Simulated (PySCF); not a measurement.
How strong are the bonds of 1-butanol?

System: 1-butanol, `CCCCO` (C4H10O). Optimised structure (Å), atoms numbered from 1:
```
C    -1.6187    0.1443    0.8632
C    -0.9354   -0.7497   -0.1659
C     0.5867   -0.6186   -0.1551
C     1.0784    0.7511   -0.6255
O     2.4795    0.7971   -0.7737
H    -2.6858   -0.0633    0.8922
H    -1.2098   -0.0356    1.8555
H    -1.4855    1.1949    0.6185
H    -1.1920   -1.7906    0.0446
H    -1.3117   -0.5107   -1.1629
H     0.9580   -0.8066    0.8569
H     1.0178   -1.3754   -0.8146
H     0.6755    0.9741   -1.6164
H     0.7480    1.5355    0.0694
H     2.8861    0.5694    0.0699
```

Energies: M06-2X/def2-TZVP (PySCF, density fitting, integration grid level 3) on GFN2-xTB structures. Zero-point and thermal terms (298.15 K, 1 bar) come from unscaled GFN2-xTB harmonic frequencies, with soft modes damped to free rotors in the entropy.

```jsonl
{"bond": "C3–C4", "r / Å": "1.529", "radicals": "[CH2]CC + [CH2]O", "BDE(298 K) / eV": "3.67", "BDFE / eV": "3.05", "D₀ / eV": "3.60", "Dₑ / eV": "3.94"}
{"bond": "C1–C2", "r / Å": "1.525", "radicals": "CH3• + [CH2]CCO", "BDE(298 K) / eV": "3.83", "BDFE / eV": "3.26", "D₀ / eV": "3.74", "Dₑ / eV": "4.15"}
{"bond": "C4–H", "r / Å": "1.093", "radicals": "CCC[CH]O + H•", "BDE(298 K) / eV": "4.04", "BDFE / eV": "3.67", "D₀ / eV": "3.97", "Dₑ / eV": "4.35"}
{"bond": "C4–O5", "r / Å": "1.410", "radicals": "[CH2]CCC + OH•", "BDE(298 K) / eV": "4.10", "BDFE / eV": "3.57", "D₀ / eV": "4.02", "Dₑ / eV": "4.34"}
{"bond": "C2–H", "r / Å": "1.093", "radicals": "C[CH]CCO + H•", "BDE(298 K) / eV": "4.19", "BDFE / eV": "3.79", "D₀ / eV": "4.11", "Dₑ / eV": "4.53"}
{"bond": "C3–H", "r / Å": "1.094", "radicals": "CC[CH]CO + H•", "BDE(298 K) / eV": "4.27", "BDFE / eV": "3.86", "D₀ / eV": "4.19", "Dₑ / eV": "4.62"}
{"bond": "C1–H", "r / Å": "1.087", "radicals": "[CH2]CCCO + H•", "BDE(298 K) / eV": "4.30", "BDFE / eV": "3.90", "D₀ / eV": "4.22", "Dₑ / eV": "4.65"}
{"bond": "O5–H", "r / Å": "0.964", "radicals": "CCCC[O] + H•", "BDE(298 K) / eV": "4.48", "BDFE / eV": "4.12", "D₀ / eV": "4.42", "Dₑ / eV": "4.85"}
```

Homolysis to relaxed radicals in the gas phase; the table need not hold every single bond outside rings.

Lowest value: C3–C4 (3.67 eV); highest value: O5–H (4.48 eV).

Caveats: the order of C3–C4 and C1–C2, of C4–H and C4–O5, of C4–O5 and C2–H, of C2–H and C3–H and of more pairs is undecided: the gaps lie inside the method's error (some 20 kJ/mol, one structure a species).

Hardware: 1 thread of Arm Neoverse V1, shared with other jobs. Command: `OMP_NUM_THREADS=1 python redox_run.py task.json out`. Structures, frequencies and single points: 5.8 min.
